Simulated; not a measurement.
in.yaml

```yaml
crystal:
  periodic: [false, false, false]
  atoms:
    - {symbol: C, position_ang: [0.006747, -0.000246, 0.010325]}
    - {symbol: H, position_ang: [0.633950, 0.613623, 0.628394]}
    - {symbol: H, position_ang: [-0.577704, -0.583810, 0.585509]}
    - {symbol: H, position_ang: [-0.675494, 0.608273, -0.646136]}
    - {symbol: H, position_ang: [0.538854, -0.635157, -0.690803]}
basis:
  gaussian: {orbitals: cc-pVDZ}
magnetization: {spin_polarized: true, initial_magnetization: 0}
correlation: {method: bccd_t, electrons: all}
```

```sh
$ dft run in.yaml --threads 1 --pin off --events-out ev --progress --plain --max-ram 2393MiB
```

The program prints:

```
301 factors; integrals over basis functions are off by at most 6.3e-4 eV
mean field evaluation 1: about -1092.6593 eV, gradient 1.4e1 eV
mean field evaluation 2: about -1092.6593 eV, gradient 1.4e1 eV
mean field evaluation 4: about -1093.6322 eV, gradient 9.9e-1 eV
mean field evaluation 8: about -1093.6407 eV, gradient 1.1e-6 eV
mean field evaluation 16: about -1093.6407 eV, gradient 2.2e-3 eV
mean field -1093.64074291 eV, -40.1905560054 hartree, gradient 1.2e-6 eV, S^2 0.000000; 1 other end points of the search recorded, 0 dependent functions left out
reference -1093.64074291 eV, -40.1905560054 hartree; 5, 5 occupied and 29, 29 virtual orbitals, 301 factors
second order -4.44909549 eV of doubles, -0.00000000 eV of singles
cycle   1  -4.92469562 eV  change   -4.8e-1 eV  update   4.0e-2
cycle   2  -5.06175444 eV  change   -1.4e-1 eV  update   1.2e-2
cycle   3  -5.07358946 eV  change   -1.2e-2 eV  update   3.2e-3
cycle   4  -5.07419843 eV  change   -6.1e-4 eV  update   9.1e-4
cycle   5  -5.07419901 eV  change   -5.8e-7 eV  update   1.9e-4
cycle   6  -5.07419592 eV  change    3.1e-6 eV  update   3.8e-5
cycle   7  -5.07420406 eV  change   -8.1e-6 eV  update   7.6e-6
perturbative correction -0.10290596 eV, -0.0037817243 hartree
Total energy: -1098.81785293 eV, -40.3808112896 hartree
```

Ran on 1 thread of Arm Neoverse V2, shared host: 0.42 s wall, 0.18 GiB peak host memory.
